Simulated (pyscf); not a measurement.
H₃Sn–O–SnH₃ + ammonia (NH₃) → H₂N–SnH₃ + HO–SnH₃, a four-centre exchange (singlet surface; O–Sn, H–N broken, N–Sn, H–O formed). Single points on ωB97X-D3(BJ)/def2-SVP structures (PySCF, gas phase). Energies in kcal/mol from the separated reactants.

Small-basis levels: PySCF, no dispersion term, spherical d functions. AM1 to PM7: differences of heats of formation from MOPAC. GFN2-xTB: tblite. Cost: rough CPU time at the saddle relative to B3LYP/6-31G*+LANL2DZ, from one job on a shared machine.

```csv
level,barrier,reaction energy,cost
SVWN5/6-31G*+LANL2DZ,-8.6,+10.1,1
BP86/6-31G*+LANL2DZ,6.0,+10.8,2
PBE/6-31G*+LANL2DZ,4.1,+10.7,2
B3LYP/LANL2DZ,0.6,+11.0,0.9
B3LYP/6-31G*+LANL2DZ,10.7,+11.9,1
M06-2X/6-31G*+LANL2DZ,6.8,+11.6,2
B3LYP/6-311+G**+LANL2DZ,13.1,+10.3,2
PBE/def2-SVP,3.7,+7.4,3
B3LYP/def2-SVP,10.0,+8.1,2
GFN2-xTB,16.8,+1.5,–
PM3,42.2,-0.4,–
PM6,21.6,-4.6,–
ωB97M-D3(BJ)/def2-TZVP,14.5,+8.1,–
```

Against the last row the barrier runs from -23.0 (SVWN5/6-31G*+LANL2DZ) to +27.7 kcal/mol (PM3). At SVWN5/6-31G*+LANL2DZ, BP86/6-31G*+LANL2DZ, PBE/6-31G*+LANL2DZ, B3LYP/LANL2DZ, B3LYP/6-31G*+LANL2DZ, M06-2X/6-31G*+LANL2DZ, PBE/def2-SVP this geometry lies under one side, so the entry may be no barrier of that level: it is a single point on another level's saddle. ωB97M-D3(BJ)/def2-TZVP has limits of its own. On the reactant side the descent ends in a complex (not fully relaxed), 8.0 kcal/mol under the separated species and 21.9 kcal/mol under the saddle at ωB97X-D3(BJ)/def2-TZVP. On the product side the descent ends in a bound adduct (not fully relaxed), 9.2 kcal/mol under the separated species and 13.3 kcal/mol under the saddle at ωB97X-D3(BJ)/def2-TZVP. H₃Sn–O–SnH₃ lies 9.1 kcal/mol over its isomer HO–SnH₂–SnH₃ (electronic energy, ωB97M-D3(BJ)). This is the saddle that the search found; another between the same sides may lie lower. Sn carries the def2 core potential in the def2 rows and the LANL2DZ one in the LANL2DZ rows, without spin-orbit coupling.
